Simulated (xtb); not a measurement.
Here is a job for xtb.
```
$ xtb mol.xyz --gfn 0 --chrg 0 --uhf 1 --json

# file mol.xyz
8

S     -0.00537468    -0.04815724     1.21841919
C      0.01986202     1.30772605    -0.16320033
C     -0.01696070    -1.17565525    -0.08708173
C      0.01720962     0.81295480    -1.37105401
C     -0.00405720    -0.62093181    -1.32562868
H      0.03299419     2.30566269     0.24093354
H     -0.03341327    -2.22952851     0.16092592
H     -0.00990838    -1.25018105    -2.21477794
```

**Question.** What does this run give for the partial charges in atom order, total energy?

**Answer.** 
```json
{
  "partial_charges_in_atom_order": "S1 0.05, C2 -0.08, C3 -0.18, C4 -0.11, C5 0.00, H6 0.10, H7 0.12, H8 0.08",
  "total_energy": "-26.444210 Ry"
}
```
